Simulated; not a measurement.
Input (RI-MP2/cc-pVTZ):
A basis named .json is the Basis Set Exchange file of that set.

Input:
```yaml
crystal:
  periodic: [false, false, false]
  atoms:
    - {symbol: B, position_ang: [-0.00000000, -0.00000000, -0.19866434]}
    - {symbol: H, position_ang: [0.00000000, 0.00000000, 0.99332168]}
basis:
  gaussian:
    orbitals: cc-pVTZ
    fitting: {mean_field: def2-universal-jkfit, correlation: cc-pVTZ-RIFIT.json}
magnetization: {spin_polarized: true, initial_magnetization: 2}
correlation: {method: mp2, electrons: outside_noble_gas}
```

End of the output:

```
integrals: 0.00 GiB planned
93 factors; integrals over basis functions are off by at most 1.0e0 eV
111 factors; integrals over basis functions are off by at most 7.5e-1 eV
mean field: 0.05 GiB planned
mean field evaluation 1: about -682.4658 eV, gradient 7.2e0 eV
mean field evaluation 2: about -683.1788 eV, gradient 3.3e0 eV
mean field evaluation 4: about -683.4489 eV, gradient 5.9e-1 eV
mean field evaluation 8: about -682.4440 eV, gradient 7.5e0 eV
mean field -683.45865342 eV, -25.1166422485 hartree, gradient 1.4e-6 eV, S^2 2.002606; 2 other end points of the search recorded, 0 dependent functions left out
1 core orbitals not correlated
reference -683.45865342 eV, -25.1166422485 hartree; 3, 1 occupied and 40, 42 virtual orbitals, 111 factors
second order -1.36864818 eV of doubles, -0.00000000 eV of singles
Total energy: -684.82730161 eV, -25.1669391415 hartree
```

This is an excited triplet: at this geometry the singlet lies 1.31 eV lower at CCSD(T)/CBS(aug-cc-pVTZ,aug-cc-pVQZ).
